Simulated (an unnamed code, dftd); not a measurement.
Species: CH2NO, charge 0, doublet. CH2NO (SMILES [C](=O)N, doublet).
B3LYP-D3(BJ)/def2-TZVP minimum from the unnamed code:
```
N
H 1 1.0031
H 1 1.0139 2 118.79
C 1 1.3371 2 120.08 3 180.00
O 4 1.1917 1 130.06 2 -180.00
```
Charge 0, spin multiplicity 2.

Wanted: enthalpy of formation at 298 K (by atomisation, with harmonic B3LYP-D3(BJ) thermal terms and the atoms' measured values of the G2/97 table; no spin-orbit terms), in kJ/mol. Open shells are spin-unrestricted; no spin-orbit coupling. Cores are frozen in correlated methods. Rows without X2C or -DK are non-relativistic. CBS(X,Y): correlation extrapolated as X^-3, Hartree-Fock from the larger set (Q,5: extrapolated as (X+1)exp(-9√X)). A bracket is a step between two methods taken in the basis named. Functionals run without relativity, which enters their misses. Double hybrids freeze cores in their MP2 part. 'core' is core correlation in cc-pwCVTZ, 'X2C' scalar relativity in cc-pVTZ-DK, both at CCSD(T). For partners of very few electrons the exact lower level stands in for a higher one.

```
level                                                                            program  enthalpy of formation at 298 K (kJ/mol)  difference against the last row
------------------------------------------------------------------------  --------------  ---------------------------------------  -------------------------------
HF/CBS(cc-pVQZ,cc-pV5Z)                                                          unnamed                                    693.5                            711.1
B2GP-PLYP-D4/def2-TZVPD                                                  unnamed + dftd4                                      5.8                             23.4
MP2/cc-pVTZ                                                                      unnamed                                     -0.5                             17.1
CCSD(T)/cc-pVQZ                                                                  unnamed                                     20.6                             38.2
CCSD(T)/cc-pV5Z                                                                  unnamed                                      6.6                             24.2
CCSD(T)/CBS(cc-pVTZ,cc-pVQZ) + core + X2C                                        unnamed                                    -12.6                              5.0
CCSD(T)/CBS(cc-pVQZ,cc-pV5Z)                                                     unnamed                                     -6.9                             10.7
CCSDT(Q)/cc-pVDZ                                                                 unnamed                                    186.6                            204.2
CCSD(T)/CBS(cc-pVQZ,cc-pV5Z) + [CCSDT(Q) - CCSD(T)]/cc-pVDZ + core + X2C         unnamed                                    -17.6                              0.0
```
